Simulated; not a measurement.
Input file for the program: R-RI-MP2/aug-cc-pVQZ on CH2O (SMILES C=O). Files ending in .json are basis or fitting sets from the Basis Set Exchange.

Input:
```yaml
crystal:
  periodic: [false, false, false]
  atoms:
    - {symbol: C, position_ang: [-0.46930834, -0.45528439, 0.16497162]}
    - {symbol: O, position_ang: [0.66485995, -0.05572211, 0.13568639]}
    - {symbol: H, position_ang: [-0.71021650, -1.52942070, 0.25603581]}
    - {symbol: H, position_ang: [-1.33382768, 0.22935422, 0.10211369]}
basis:
  gaussian:
    orbitals: aug-cc-pVQZ
    fitting: {mean_field: def2-universal-JKFIT, correlation: aug-cc-pVQZ-RIFIT.json}
magnetization: {spin_polarized: false}
correlation: {method: mp2, electrons: outside_noble_gas}
scf: {lower_state_search: off}
```

Question: What total energy does the run end on?

Answer: -114.3484 hartree.
